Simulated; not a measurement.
Start from `CCCF` and change one atom or group to get `CCCCN`.

PBE0-D4/def2-TZVP geometries, multiplicity 1. Each molecule was computed in one conformer, which needn't be the lowest.

| property | `CCCF` |
| --- | --- |
| LUMO energy (PBE/def2-TZVPP) / eV | 0.52 |
| size of the dipole moment (PBE/def2-TZVPP) / D | 1.69 |
| size of the dipole moment (B3LYP/def2-TZVPP) / D | 1.81 |
| HOMO energy (PBE/def2-TZVPP) / eV | -7.60 |
| LUMO energy (PBE0/def2-TZVPP) / eV | 1.32 |
| HOMO energy (PBE0/def2-TZVPP) / eV | -9.26 |

**Question.** What does the change do to each property? (Best estimate.)

**Answer.** Computed: 
```tsv
property	`CCCCN`	shift
LUMO energy (PBE/def2-TZVPP) / eV	0.23	-0.29
size of the dipole moment (PBE/def2-TZVPP) / D	1.21	-0.48
size of the dipole moment (B3LYP/def2-TZVPP) / D	1.24	-0.57
HOMO energy (PBE/def2-TZVPP) / eV	-5.30	2.30
LUMO energy (PBE0/def2-TZVPP) / eV	1.04	-0.28
HOMO energy (PBE0/def2-TZVPP) / eV	-6.79	2.47
```

With PBE0 the HOMO rises by 2.47 eV and the LUMO falls by 0.28 eV, so the gap narrows by about 2.75 eV. PBE moves the HOMO by 2.30 eV and ωB97M-V by 2.44 eV. Dipoles are sizes alone; their direction can turn.

B3LYP here is the variant with VWN-RPA as its local correlation; programs differ in this.

Positive LUMOs are unbound, so they and the gaps depend on the basis.

Wall-clock times of runs on species here (11 to 16 atoms): PBE0-D4/def2-TZVPP single point (2 runs), 1.7 to 1.9 s each; B97M-V/def2-TZVPP single point, 4 s; PBE0-D4/def2-TZVP relaxation (2 runs), 10 to 16 s each; PBE0-D4/def2-TZVP vibrational analysis, 71 s. They ran on 4 threads of Intel Xeon 6975P-C or Intel Xeon Platinum 8175M. The hosts were shared with other jobs. The program was a development build.
